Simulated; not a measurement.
# C3HCl: short molecular-dynamics run from a Python script

Wanted for C3HCl: a short molecular-dynamics run.

Computed with the Python package of the program. Level of theory: B3LYP/6-31G*.

## (1) The structure

Bond lengths: C1–C2 1.205 Å, C2–C3 1.463 Å, C3–Cl4 1.778 Å, C1–H5 1.058 Å. Angles: C1–C2–C3 179.9°, C2–C1–H5 180.0°, C2–C3–Cl4 109.6°.

No structure file is read: the coordinates are typed or built in the script.

## (2) The script

File md_c3hcl.py:

```python
'''Molecular dynamics of one C3HCl molecule.'''

import dft as az
import numpy as np

GEOMETRY = '''
C     0.90590   -0.72330   -0.49760
C     0.27190    0.03590    0.19150
C    -0.49630    0.95760    1.02900
Cl   -2.14400    1.11960    0.37970
H     1.46240   -1.38980   -1.10270
'''

c3hcl = az.Crystal.molecule()
for line in GEOMETRY.strip().splitlines():
    symbol, *xyz = line.split()
    c3hcl = c3hcl.atom(symbol, [float(v) for v in xyz])

calc = (
    c3hcl.calculation()
    .basis(gaussian='6-31G*')
    .functional('b3lyp')
    .spin('collinear', total=2)
    .accuracy('medium')
    .md('nve', timestep=1.0, steps=30, temperature=800, initial_velocities='maxwell_boltzmann', seed=6)
)
frames = []
calc.session().plan().execute(on_event=lambda e: frames.append(e['data']) if e['event'] == 'md_step' else None)
print('t (fs)   E_pot (eV)      E_kin (eV)   T (K)   d(0-1) (A)')
for f in frames[::3]:
    xyz = np.array(f['positions_ang'])
    print(f'{f["time_fs"]:6.2f} {f["lagrangian_ev"]:14.5f} {f["e_kin_ev"]:10.5f} {f["temperature_k"]:8.1f} {np.linalg.norm(xyz[0] - xyz[1]):9.4f}')
kept = np.array([f['conserved_ev'] for f in frames])
print(f'conserved energy moves by at most {1000 * np.ptp(kept):.3f} meV')
```

## (3) The run

Run with:

```
$ python md_c3hcl.py
```

Output:

```text
t (fs)   E_pot (eV)      E_kin (eV)   T (K)   d(0-1) (A)
  0.00   -15643.86835    0.31022    800.0    1.2055
  3.00   -15643.81176    0.25689    662.5    1.1964
  6.00   -15644.05353    0.49407   1274.1    1.2398
  9.00   -15644.09742    0.53849   1388.7    1.2969
 12.00   -15644.03496    0.47953   1236.6    1.3116
 15.00   -15644.11294    0.55264   1425.1    1.2632
 18.00   -15643.94374    0.38521    993.4    1.2016
 21.00   -15643.74337    0.18934    488.3    1.1969
 24.00   -15643.86036    0.29982    773.2    1.2483
 27.00   -15643.80237    0.24571    633.6    1.3123
 30.00   -15643.81409    0.25870    667.1    1.3440
conserved energy moves by at most 7.518 meV
```

Wall time 51 s (1 thread of Intel Xeon 6975P-C (Granite Rapids), shared host); peak memory 0.23 GiB.

Lines on the test bed's own set-up are left out of the output.

## (4) The run's own record

The report of the run holds:

| item | value |
| --- | --- |
| SCF cycles in all | 273 |
| orbitals | 66 |
| total energy (eV) | -15643.81428 |

## (5) The trajectory

Every 2 steps:

| time (fs) | T (K) | change of potential energy (meV/atom) | change of conserved energy (meV/atom) | mean square move (Å²) |
| --- | --- | --- | --- | --- |
| 0.0 | 800 | 0.0 | 0.00 | 0.0000 |
| 2.0 | 552 | 20.3 | 1.02 | 0.0006 |
| 4.0 | 891 | -7.1 | -0.02 | 0.0014 |
| 6.0 | 1274 | -37.0 | -0.27 | 0.0036 |
| 8.0 | 1400 | -46.7 | -0.14 | 0.0069 |
| 10.0 | 1330 | -41.1 | -0.01 | 0.0106 |
| 12.0 | 1237 | -33.3 | 0.54 | 0.0152 |
| 14.0 | 1386 | -45.6 | -0.18 | 0.0199 |
| 16.0 | 1367 | -44.4 | -0.45 | 0.0247 |
| 18.0 | 993 | -15.1 | -0.08 | 0.0302 |
| 20.0 | 564 | 18.9 | 0.57 | 0.0364 |
| 22.0 | 564 | 18.6 | 0.32 | 0.0398 |
| 24.0 | 773 | 1.6 | -0.48 | 0.0407 |
| 26.0 | 681 | 9.4 | 0.22 | 0.0420 |
| 28.0 | 621 | 14.1 | 0.19 | 0.0416 |
| 30.0 | 667 | 10.9 | 0.55 | 0.0392 |

Positions (Å) and forces (eV/Å) at 30.0 fs:

```xyz
5

C     0.899   -0.787   -0.475   -1.317    2.915    2.859
C     0.425    0.192    0.315    1.681   -4.224   -3.826
C    -0.608    0.763    0.769   -0.027    1.071    1.441
Cl   -2.155    1.153    0.420   -1.112    0.423   -0.101
H     1.432   -1.361   -1.178    0.776   -0.184   -0.373
```

## (6) Results

```
                              quantity            value
                          total energy   -15643.8143 eV
                         dipole moment           1.21 D
   <S²> of the mean field (pure state)     2.091 (2.00)
                     length of the run  30 steps, 30 fs
         mean temperature, second half            802 K
                         farthest move           0.35 Å
largest change of the conserved energy    1.02 meV/atom
```

What this shows: The temperature swings between 488 and 1425 K, with a mean of 802 K in the second half; 5 atoms fluctuate widely. The conserved energy stays within 1.02 meV/atom, so the time step holds. 30 fs show the first vibrations only, not equilibrium. Caveats:
- The trajectory is only some femtoseconds long, and gives no averages; where the script doesn't relax first, it starts from a rough generated geometry.
- The species is open-shell (spin multiplicity 3).
- b3lyp holds the VWN-RPA fit, as in Gaussian; the form of ORCA and Turbomole is b3lyp5.
- The temperature counts the internal degrees of freedom alone.
- With hydrogen a step over 0.5 fs is long.
